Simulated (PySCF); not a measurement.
Geometries of 5 isomers of C6H10, from PBE0-D3(BJ)/def2-SVP geometry optimisation, gas phase in PySCF 2.14.0. One conformer each, no zero-point energy, no frequencies.

Task: Which isomer lies lowest at this level?
A.
```xyz
16
angstrom
C      2.626   -0.150    0.330
C      1.446   -0.749    0.117
C      0.143   -0.087    0.015
C      0.107    1.403    0.172
C     -0.946   -0.851   -0.217
C     -2.365   -0.423   -0.366
H      2.720    0.932    0.452
H      3.548   -0.733    0.389
H      1.425   -1.839    0.003
H      0.521    1.703    1.149
H     -0.907    1.812    0.096
H      0.726    1.892   -0.598
H     -0.774   -1.931   -0.312
H     -2.509    0.658   -0.233
H     -3.008   -0.941    0.366
H     -2.754   -0.695   -1.362
```
B.
```xyz
16
angstrom
C      1.905   -0.487    1.456
C      0.882   -0.834    0.674
C      0.023    0.089   -0.153
C      0.491    1.540   -0.154
C     -1.403   -0.018    0.321
C     -2.416   -0.521   -0.385
H      2.457   -1.237    2.027
H      2.237    0.550    1.557
H      0.593   -1.891    0.619
H      0.050   -0.290   -1.192
H     -0.147    2.148   -0.812
H      0.441    1.976    0.857
H      1.530    1.624   -0.507
H     -1.584    0.350    1.340
H     -2.270   -0.901   -1.402
H     -3.428   -0.573    0.024
```
C.
```xyz
16
angstrom
C      2.387   -0.817    0.302
C      1.504    0.182    0.323
C      0.471    0.458   -0.730
C     -0.939    0.370   -0.193
C     -1.725    1.449   -0.112
C     -1.387   -0.990    0.248
H      2.421   -1.528   -0.530
H      3.112   -0.959    1.108
H      1.498    0.872    1.177
H      0.598   -0.259   -1.560
H      0.634    1.468   -1.144
H     -2.742    1.385    0.285
H     -1.378    2.433   -0.442
H     -1.368   -1.699   -0.598
H     -2.404   -0.973    0.661
H     -0.703   -1.400    1.010
```
D.
```xyz
16
angstrom
C     -1.279    0.294   -1.144
C     -0.402    0.311    0.102
C     -0.952   -0.588    1.212
C      0.995   -0.061   -0.214
C      1.911   -0.461   -1.043
C      2.360   -0.258    0.375
H     -0.879    0.962   -1.921
H     -1.330   -0.722   -1.567
H     -2.305    0.616   -0.910
H     -0.369    1.343    0.501
H     -0.304   -0.565    2.101
H     -1.959   -0.262    1.512
H     -1.019   -1.632    0.868
H      2.220   -0.754   -2.043
H      2.561   -1.130    1.019
H      2.974    0.620    0.641
```
E.
```xyz
16
angstrom
C      2.601   -0.930    0.441
C      1.571   -0.112    0.298
C      0.985    1.049   -0.374
C      0.197    0.240    0.658
C     -0.974   -0.613    0.225
C     -2.263    0.180    0.080
H      3.523   -0.787   -0.130
H      2.562   -1.774    1.137
H      1.327    2.054   -0.101
H      0.694    0.947   -1.427
H      0.063    0.734    1.630
H     -0.719   -1.106   -0.729
H     -1.112   -1.429    0.956
H     -2.550    0.653    1.033
H     -2.151    0.984   -0.664
H     -3.099   -0.460   -0.239
```

Result: A. That is `C=C/C(C)=C/C`, 6.4 kcal/mol below the next.

```
       SMILES                       atoms numbered as above      E (Eh)  relative (kcal/mol)  relative (kJ/mol)  dipole (D)
 C=C/C(C)=C/C  [CH2:1]=[CH:2]/[C:3]([CH3:4])=[CH:5]/[CH3:6]  -234.17505                  0.0                0.0        0.72
   C=CCC(=C)C   [CH2:1]=[CH:2][CH2:3][C:4](=[CH2:5])[CH3:6]  -234.16482                  6.4               26.8        0.28
   C=CC(C)C=C   [CH2:1]=[CH:2][CH:3]([CH3:4])[CH:5]=[CH2:6]  -234.15914                 10.0               41.8        0.20
C=C1C[C@H]1CC   [CH2:1]=[C:2]1[CH2:3][C@H:4]1[CH2:5][CH3:6]  -234.14879                 16.5               68.9        0.49
  CC(C)C1=CC1   [CH3:1][CH:2]([CH3:3])[C:4]1=[CH:5][CH2:6]1  -234.12732                 29.9              125.3        0.90
```

As drawn, the highest has a three-membered ring, which the lowest lacks.

Timing: 5 timed runs behind this (PBE0-D3(BJ)/def2-SVP geometry optimisation; inputs of 16 atoms) took 15 to 70 s of wall time each (median 32 s), on one thread of various Arm Neoverse and Intel Xeon processors (where recorded). Some hosts were shared with other jobs.
